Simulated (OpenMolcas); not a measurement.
# B86PBE/ANO-R2 (sfX2C) run of SiH2F2 (SMILES F[SiH2]F)

What is the vertical ionisation energy of SiH2F2 at B86PBE/ANO-R2 (sfX2C)? 

The calculation is run with OpenMolcas 26.06.

## 1. Starting point

SiH2F2: 5 atoms, total charge 0, spin state singlet. As SMILES, `F[SiH2]F`. The shape is that of a GFN2-xTB optimisation.

Bond lengths: F1–Si2 1.594 Å, Si2–F3 1.594 Å, Si2–H4 1.443 Å, Si2–H5 1.443 Å. Angles: F1–Si2–F3 102.9°, F1–Si2–H4 107.9°, F1–Si2–H5 108.0°, F3–Si2–H4 108.0°, F3–Si2–H5 107.9°, H4–Si2–H5 120.7°.

## 2. Energy and forces at B86PBE/ANO-R2 (sfX2C)

Contents of coord.xyz:

```xyz
5

F     -1.046560     0.523250     0.981220
Si    -0.010700    -0.001170    -0.111060
F      1.215730    -0.505410     0.773130
H     -0.593670    -1.150140    -0.760570
H      0.435200     1.133470    -0.882720
```

Contents of job.input:

```
>>> EXPORT MOLCAS_PRINT=2

&GATEWAY
 Coord
 coord.xyz
 Basis
 ANO-R2
 Group
 NoSym
 RX2C

&SEWARD
 Expert

&SCF
 KSDFT
 B86PBE
 PrOrbitals
 0

&ALASKA
```

On the command line:

```
$ export MOLCAS_MEM=1860
$ pymolcas job.input > job.log
```

What it wrote:

```text
--- Start Module: gateway ---
[...]
--- Stop Module: gateway /rc=_RC_ALL_IS_WELL_ ---
[...]
 ###    WARNING:  EXPERT option is ON!                                       ###
 ###############################################################################
               SEWARD will generate:
[...]
      Basis functions          133
[...]
--- Start Module: scf ---
[...]
       Convergence after  10 Iterations
[...]
::    Total KS-DFT energy                            -491.3672858298
[...]
      Total spin, S                                     0.0000000000
[...]
      Total electronic charge=   34.000000
      Total            charge=   -0.000000
[...]
      Dipole Moment (debye):
      Origin of the operator (angstrom)=    0.0405    0.0043    0.4202
                   X= -1.7206E-01               Y= -1.8862E-02               Z= -1.7911E+00           Total=  1.7994E+00
      Quadrupole Moment (debye*angstrom):
[...]
--- Stop Module: scf /rc=_RC_ALL_IS_WELL_ ---
[...]
--- Start Module: alaska ---
[...]
 *              Molecular gradients               *
 **************************************************
  Irreducible representation: a
 ------------------------------------------------------------------------------------------
                              X                       Y                       Z
 ------------------------------------------------------------------------------------------
  F1                1.28772146735638E-02   -6.00704706932209E-03   -3.63256414621738E-03
  SI2              -1.71120946954462E-03   -2.41466198538182E-04   -1.89249711667259E-02
  F3               -1.34724557891168E-02    6.02637966248487E-03   -1.32317350707112E-03
  H4                5.56772000955497E-03    9.97554157235747E-03    1.14048804422708E-02
  H5               -3.26126942452332E-03   -9.75340796696722E-03    1.24758283778288E-02
 ------------------------------------------------------------------------------------------
--- Stop Module: alaska /rc=_RC_ALL_IS_WELL_ ---
[...]
```

Run time: 93 s. Hardware: 1 thread of Arm Neoverse V1, shared host; peak memory 1 GiB.

## 3. The doublet cation

coord.xyz is that of step 2.

Contents of job.inp:

```
>>> EXPORT MOLCAS_PRINT=2
&gateway
coord=coord.xyz
basis=ANO-R2
group=NoSym
rx2c
&seward
expert
&scf
uhf
charge=1
spin=2
ksdft=B86PBE
prorbitals=0
&alaska
```

On the command line:

```
$ export MOLCAS_MEM=1860
$ pymolcas job.inp > job.log
```

What it wrote:

```text
--- Start Module: gateway ---
[...]
--- Stop Module: gateway /rc=_RC_ALL_IS_WELL_ ---
[...]
 ###    WARNING:  EXPERT option is ON!                                       ###
 ###############################################################################
               SEWARD will generate:
[...]
      Basis functions          133
[...]
--- Start Module: scf ---
[...]
       Convergence after  18 Iterations
[...]
::    Total KS-DFT energy                            -490.9134770102
[...]
      Total spin, S                                     0.5021549436
[...]
      Total electronic charge=   33.000000
      Total            charge=    1.000000
[...]
      Dipole Moment (debye):
      Origin of the operator (angstrom)=    0.0405    0.0043    0.4202
                   X= -4.2782E-01               Y= -4.5222E-02               Z= -4.4358E+00           Total=  4.4566E+00
      Center of Charge (angstrom)
[...]
--- Stop Module: scf /rc=_RC_ALL_IS_WELL_ ---
[...]
--- Start Module: alaska ---
[...]
 *              Molecular gradients               *
 **************************************************
  Irreducible representation: a
 ------------------------------------------------------------------------------------------
                              X                       Y                       Z
 ------------------------------------------------------------------------------------------
  F1                7.90752280548190E-03   -2.91136826755789E-03    1.22033091621017E-02
  SI2              -7.00513375299283E-03   -7.72205566741291E-04   -7.38033760727497E-02
  F3               -5.55784044911434E-03    3.22629121309692E-03    1.33350701620305E-02
  H4                1.44805697843047E-02    2.72267353642097E-02    2.26807887632998E-02
  H5               -9.82511838751332E-03   -2.67694527430375E-02    2.55842079853985E-02
 ------------------------------------------------------------------------------------------
--- Stop Module: alaska /rc=_RC_ALL_IS_WELL_ ---
[...]
```

Run time: 2 min. Hardware: 1 thread of Arm Neoverse V1, shared host; peak memory 1 GiB.

## 4. Results

Level: B86PBE/ANO-R2 (sfX2C).

| quantity | value |
| --- | --- |
| singlet SiH2F2: total energy | -491.36729 Eh |
| singlet SiH2F2: dipole moment | 1.80 D |
| singlet SiH2F2: HOMO energy | -8.58 eV |
| singlet SiH2F2: LUMO energy | -0.69 eV |
| singlet SiH2F2: HOMO–LUMO gap | 7.89 eV |
| singlet SiH2F2: largest force on an atom | 0.977 eV/Å |
| doublet cation: total energy | -490.91348 Eh |
| doublet cation: HOMO energy (highest over α and β) | -17.19 eV |
| doublet cation: LUMO energy (lowest over α and β) | -16.12 eV |
| doublet cation: ⟨S²⟩ | 0.754 |
| doublet cation: largest force on an atom | 3.812 eV/Å |
| vertical ionisation energy (to the doublet cation) | 12.349 eV |

**Reading.** Removing an electron at fixed nuclei costs 12.35 eV (285 kcal/mol). The largest force (singlet SiH2F2) is 0.98 eV/Å: the shape isn't a stationary point for this species at this level. −ε(HOMO) before ionisation, 8.58 eV, is 3.77 eV below this ionisation energy. Mulliken charges (singlet SiH2F2) run from -0.25 on F1 to +0.66 on Si2. Mulliken charges (doublet cation) run from -0.07 on F1 to +0.77 on Si2; they depend strongly on the basis.
